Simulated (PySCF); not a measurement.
Consider acetone, `CC(C)=O` (C3H6O). Optimised structure (Å), atoms numbered from 1:
```
C    -1.2255    0.3628   -0.2111
C    -0.1033   -0.3171    0.5375
C     1.2802   -0.1760   -0.0516
O    -0.3014   -0.9415    1.5510
H    -1.3652   -0.1221   -1.1911
H    -0.9860    1.4191   -0.4094
H    -2.1553    0.2883    0.3662
H     1.5957    0.8795   -0.0188
H     1.9893   -0.7862    0.5215
H     1.2907   -0.4793   -1.1103
```

Level of theory: ωB97X-D3(BJ)/ma-def2-TZVP single points in PySCF, grid level 2; every species was optimised with PBE0-D3(BJ)/def2-SVP. The prefix ma- adds one diffuse s and one diffuse p function on all atoms but H. ωB97X-D3(BJ) is ωB97X-V with D3(BJ) in place of VV10. Thermal corrections: PBE0-D3(BJ)/def2-SVP frequencies, unscaled, ideal gas at 298.15 K and 1 bar, quasi-RRHO entropy.

(1) What are the vertical and the adiabatic ionisation energy for forming the radical cation?

(2) Where does the unpaired spin of the relaxed radical cation sit?

(3) What oxidation potential follows in DMSO (IEF-PCM), given that Fc+/Fc comes at 4.53 V absolute with this functional and basis?

(4) How far is −ε(HOMO) from the vertical value by ΔSCF?

Results:

(1) 9.74 eV vertical and 9.61 eV adiabatic, the latter with zero-point energy.

(2) O4 (carbonyl oxygen) 0.83, C3 (carbon α to the carbonyl-type group) 0.12, C1 (carbon α to the carbonyl-type group) 0.12 (intrinsic atomic orbital populations).

(3) In the gas phase ΔG of oxidation is 9.587 eV, and solvation is -24.1 kJ/mol for the parent and -259.7 kJ/mol for the product, so the absolute potential is 7.15 V, or 2.61 V against Fc+/Fc. Fc+/Fc in DMSO, 4.53 V, is ωB97X-D3(BJ)/ma-def2-TZVP on PBE0-D3(BJ)/def2-SVP structures with GFN2-xTB thermal terms. Benchmark calculations put it near 5.0 V in acetonitrile and DMSO, so it is about 0.5 V low, and the value against it can read up to that much too high. The solvent is electrostatics only, on gas-phase structures; the absolute scale refers to an electron at rest in vacuum.

(4) −ε(HOMO) = 9.80 eV, which is 0.06 eV above the ΔSCF value.

Differences come from unrounded values, so a last digit can differ from that of the printed terms.

Time and hardware: the PySCF run behind this (10 atoms in its input) took 10 min (wall time) on one thread of Arm Neoverse N1, with a peak memory of 0.65 GiB. The host was shared, so the time is rough.
